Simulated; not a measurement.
Two isomers of C3H4FNO: A = `N#CCOCF`, B = `C=N/C(O)=C/F`.

Program: an electronic-structure code. Geometries: PBE0-D4/def2-TZVP. ΔE: electronic, gas phase. CBS: MP2 limit from def2 TZ/QZ plus the TZ coupled-cluster correction, frozen cores. Functionals use def2-TZVPP. B3LYP here is the variant with VWN-RPA as its local correlation; programs differ in this. One conformer a species, not always the lowest.

A:

```xyz
10

N    -3.172    0.450    0.384
C    -2.095    0.134    0.145
C    -0.744   -0.297   -0.188
O     0.180    0.462    0.558
C     1.477    0.299    0.145
F     1.921   -0.978    0.409
H    -0.587   -0.156   -1.267
H    -0.649   -1.365    0.032
H     2.084    1.000    0.719
H     1.585    0.452   -0.937
```

B:

Z-matrix (Å, degrees):
```
C
N 1 1.265
H 1 1.088 2 118.7
H 1 1.095 2 123.0 3 179.9
C 2 1.389 1 120.5 3 176.8
C 5 1.335 2 123.2 1 -43.5
O 5 1.348 2 114.7 1 141.1
F 6 1.336 5 121.4 2 -174.9
H 6 1.080 5 123.7 2 0.7
H 7 0.964 5 106.7 2 3.6
```

(1) Which isomer does CCSD(T)/CBS put lower? Give the gap. (Best estimate.)

(2) Give E(B) − E(A) in kJ/mol with HF/def2-TZVPP, B3LYP-D4, ωB97M-V, CCSD(T)/def2-TZVPP, B3LYP, PBE-D4, B2PLYP. (Estimate.)

Largest T1 diagnostic: 0.014.

## Answers

(1) Computed: A, by 67.7 kJ/mol.

(2) Computed: HF/def2-TZVPP 97.1, B3LYP-D4 53.0, ωB97M-V 64.6, CCSD(T)/def2-TZVPP 76.1, B3LYP 56.9, PBE-D4 35.7, B2PLYP 71.3. None reverses the order clearly.

From PBE to PBE0 (25 % exact exchange), in def2-TZVPP and without D4, E(B) − E(A) moves by +10.5 kJ/mol. The D4 term adds −3.9 kJ/mol with B3LYP and −2.0 kJ/mol with PBE0; it sums over pairs of atoms, weighted by their polarisabilities, and B3LYP, whose exchange is more repulsive, gets the larger term.

Wall-clock times of runs on species here (10 atoms): PBE-D4/def2-TZVPP single point (2 runs), 1.9 to 2.3 s each; PBE0-D4/def2-TZVPP single point (2 runs), 2.1 to 2.5 s each; B3LYP-D4/def2-TZVPP single point (2 runs), 3 to 3.8 s each; wB97M-V/def2-TZVPP single point (2 runs), 8 to 9.5 s each; PBE0-D4/def2-TZVP relaxation (2 runs), 20 to 27 s each; CCSD(T)/def2-TZVPP single point (2 runs), 2.5 to 3.3 min each. They ran on 4 threads of Arm Neoverse V1 or Arm Neoverse V2. The hosts were shared, so the times are rough. The program was a development build.
